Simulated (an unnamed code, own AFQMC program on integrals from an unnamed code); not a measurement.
## C₂H₇AlO₂, singlet in def2-SVP, levels against AFQMC with the constraint released

```xyz
12

C    -1.5927   -0.5948    0.5776
C    -0.5524   -0.5224   -0.5413
Al    1.0619    0.4980   -0.1345
O     2.4632    0.5407   -1.1085
O     1.0976    1.4362    1.2858
H    -1.9260    0.4068    0.8901
H    -2.4896   -1.1601    0.2741
H    -1.1892   -1.0840    1.4782
H    -0.2507   -1.5382   -0.8571
H    -0.9993   -0.0759   -1.4500
H     2.6050    0.0686   -1.9292
H     1.8491    1.9701    1.5487
```

Basis def2-SVP. Only valence electrons are correlated. Integrals, coupled cluster, full CI and functionals: unnamed code; the random walks run on the same integrals in our own AFQMC program. The CISD trial takes its coefficients from CCSD amplitudes. Released means that phaseless walkers are propagated on without the constraint, phases kept. Uncertainties: one standard error, sampling alone.

Determinant: RHF, the one that the program's search chose, which needn't be the lowest solution. The geometry is a PBE0/def2-SVP stationary point of this or a neighbouring charge and spin state.

No full CI on the walks' own integrals is used here. The released AFQMC energy serves as the reference, which it does only where one determinant dominates, the energy is flat over the last release times and near the phaseless one (40 meV or 2 meV an electron, half that with transition metals). On small molecules, where full CI could be run and the noise was under 10 meV, such values lay within 10 meV of it in 19 cases of 20, a flattering rate, since the rule was set on those same cases; what remains of the bias isn't in the error bar.

Cautions: the released value is read at 0.90 1/Eh with a noise of 15 meV, more than in the cases checked (meV from the phaseless value at times in 1/Eh: 5 ± 12 at 0.21, -1 ± 12 at 0.42, 27 ± 12 at 0.63, 11 ± 15 at 0.90).

The T1 diagnostic is 0.0118 and the weight of the determinant in the CISD state is 0.790. The size of the correlated space is 30 electrons in 100 orbitals.

Reference: AFQMC with the constraint released, correlation energy -21.552 ± 0.015 eV.

```csv
level,E − E(reference) (kJ/mol),share of correlation (%)
HF,2079.5 ± 1.4,0.00
MP2,168.1 ± 1.4,91.92
CCSD,55.1 ± 1.4,97.35
CCSD(T),7.6 ± 1.4,99.64
ph-AFQMC/CISD,-1.1 ± 1.8,100.05
```

Released energies are given only where the last usable release times agree within the noise; a slower fall can still hide under it.

Wall-clock times with 12 atoms in the input: CCSD(T)/def2-SVP in the unnamed code, 4.2 s on one NVIDIA H100 GPU, with one thread of AMD EPYC 7R13 (Zen 3). Each time covers all that its run computed. The hosts and some GPUs were shared with other jobs. The unnamed code was a development build.
